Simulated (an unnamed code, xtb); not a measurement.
C4H9: which of two isomers lies lower

Structure I is `C[C](C)C`, a doublet and structure II is `[CH2]C(C)C`, a doublet. Both are isolated molecules in the gas phase, relaxed with B3LYP-D3(BJ)/def2-SVP; the shapes shown needn't be the lowest conformers.

I (Å):

```xyz
13

C    -2.5878   -0.3958   -1.3918
C    -2.4097    1.0827   -1.2635
C    -1.8566    1.8448   -2.4243
C    -2.3107    1.6803    0.1029
H    -2.9657   -0.6798   -2.3884
H    -1.6271   -0.9414   -1.2545
H    -3.2815   -0.7941   -0.6324
H    -0.7497    1.7471   -2.4933
H    -2.0681    2.9245   -2.3461
H    -2.2601    1.4819   -3.3846
H    -3.0136    1.2086    0.8101
H    -1.2944    1.5500    0.5384
H    -2.5066    2.7656    0.0926
```

II (Å):

```tsv
atom	x (Å)	y (Å)	z (Å)
C	-2.7009	-0.4205	-1.5182
C	-2.5451	1.0626	-1.4290
C	-1.3068	1.5542	-2.1929
C	-2.5389	1.5501	0.0274
H	-3.2893	-0.9655	-0.7747
H	-2.3788	-0.9627	-2.4116
H	-3.4314	1.5269	-1.9199
H	-1.2411	2.6538	-2.1776
H	-0.3852	1.1521	-1.7403
H	-1.3321	1.2316	-3.2462
H	-3.4454	1.2244	0.5623
H	-1.6665	1.1481	0.5688
H	-2.4931	2.6496	0.0781
```

Runs give these differences E(II) − E(I): GFN2-xTB +0.404 eV; HF/STO-3G +0.318 eV (at GFN2-xTB geometries); r2SCAN-D4/def2-SVP +0.367 eV (at GFN2-xTB geometries).

Question: Estimate E(II) − E(I) at the level CCSD(T)/def2-SVP + ΔMP2/def2-TZVPP.

Answer: Calculated at CCSD(T)/def2-SVP + ΔMP2/def2-TZVPP: E(II) − E(I) = +0.202 eV, so structure I lies lower.

Level by level:

```csv
level,geometry,E(II) − E(I) (eV),departure from the last row (eV),"job, with rough time for the two"
GFN2-xTB,GFN2-xTB,+0.404,+0.202,optimisation
HF/STO-3G,GFN2-xTB,+0.318,+0.116,"single point, 0.3 s"
r2SCAN-D4/def2-SVP,GFN2-xTB,+0.367,+0.166,"single point, 6.6 s"
B3LYP-D3(BJ)/def2-SVP,B3LYP-D3(BJ)/def2-SVP,+0.329,+0.127,"optimisation, 2.1 min"
HF/def2-SVP,B3LYP-D3(BJ)/def2-SVP,+0.233,+0.031,part of the CCSD(T) run
MP2/def2-SVP,B3LYP-D3(BJ)/def2-SVP,+0.235,+0.034,part of the CCSD(T) run
CCSD(T)/def2-SVP,B3LYP-D3(BJ)/def2-SVP,+0.251,+0.050,single point
CCSD(T)/def2-SVP + ΔMP2/def2-TZVPP,B3LYP-D3(BJ)/def2-SVP,+0.202,,"single point, 67 s"
```

As drawn, both hold the same kinds of bond in the same numbers. Structure I has 3 methyl groups, II 2.

The levels shown agree on the order. The largest departure from CCSD(T)/def2-SVP + ΔMP2/def2-TZVPP is that of GFN2-xTB, 0.202 eV. The last row adds to CCSD(T) the change of the MP2 difference between the two basis sets, here −0.050 eV.

With harmonic frequencies from B3LYP-D3(BJ)/def2-SVP (ideal gas, rigid rotor, one conformer each, 298.15 K, 1 atm): on the last row, ΔE + ΔZPE = +0.209, ΔH = +0.199, ΔG = +0.205 eV.

Open shells are spin-unrestricted. The correlated steps freeze 4 core orbitals. Run with the unnamed code, xtb 6.7.1; the last row on 2 threads of Arm Neoverse V1 on a shared host.
